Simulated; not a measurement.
System: sum formula SiN$_{2}$H$_{4}$F$_{2}$, charge 0, multiplicity 1. 
Coordinates optimised at B3LYP-D3(BJ)/def2-TZVP:
```xyz
9

Si    -0.0012    -0.0081    -0.0030
F      0.3503    -0.5884    -1.4490
F     -0.6248    -1.2597     0.7691
N     -1.1963     1.1814     0.0597
N      1.4596     0.5910     0.5924
H     -2.1730     0.9472     0.1243
H     -1.0427     2.1072    -0.3029
H      1.5152     1.0739     1.4733
H      2.3450     0.2109     0.3017
```
Charge 0, spin multiplicity 1.


Quantity: enthalpy of formation at 298 K (from the atomisation energy, B3LYP-D3(BJ)/def2-TZVP harmonic zero-point and thermal terms from the program, and the atoms' enthalpies of formation in the G2/97 table, which holds older values for B and Si; no spin-orbit terms, and no core term in the frozen-core levels), in kcal/mol. Valence correlation only, unless marked. UHF or UKS for open shells. Spin-orbit coupling is left out. Non-relativistic. The coupled-cluster limit lacks core correlation, which all-electron functionals hold. CBS(X,Y): correlation extrapolated as X^-3; Hartree-Fock from the larger set. [CCSD(T)-MP2]/basis is that difference in the basis named.

```json
[
 {"level": "BLYP-D3(BJ)/def2-TZVPD", "program": "unnamed code + dftd3", "enthalpy of formation at 298 K (kcal/mol)": "-240.1"},
 {"level": "CAM-B3LYP/def2-TZVPD", "program": "unnamed code", "enthalpy of formation at 298 K (kcal/mol)": "-242.8"},
 {"level": "RI-MP2/aug-cc-pV(T+d)Z", "program": "unnamed code", "enthalpy of formation at 298 K (kcal/mol)": "-243.8"},
 {"level": "CCSD/cc-pV(D+d)Z", "program": "unnamed code", "enthalpy of formation at 298 K (kcal/mol)": "-131.0"},
 {"level": "CCSD/aug-cc-pV(T+d)Z", "program": "unnamed code", "enthalpy of formation at 298 K (kcal/mol)": "-208.1"},
 {"level": "CCSD(T) with core electrons (1s frozen past Ne)/cc-pwCVTZ", "program": "unnamed code", "enthalpy of formation at 298 K (kcal/mol)": "-216.9"},
 {"level": "RI-MP2/CBS(aug-cc-pV(T+d)Z,aug-cc-pV(Q+d)Z)+[CCSD(T)-MP2]/aug-cc-pV(T+d)Z", "program": "unnamed code", "enthalpy of formation at 298 K (kcal/mol)": "-245.7"}
]
```
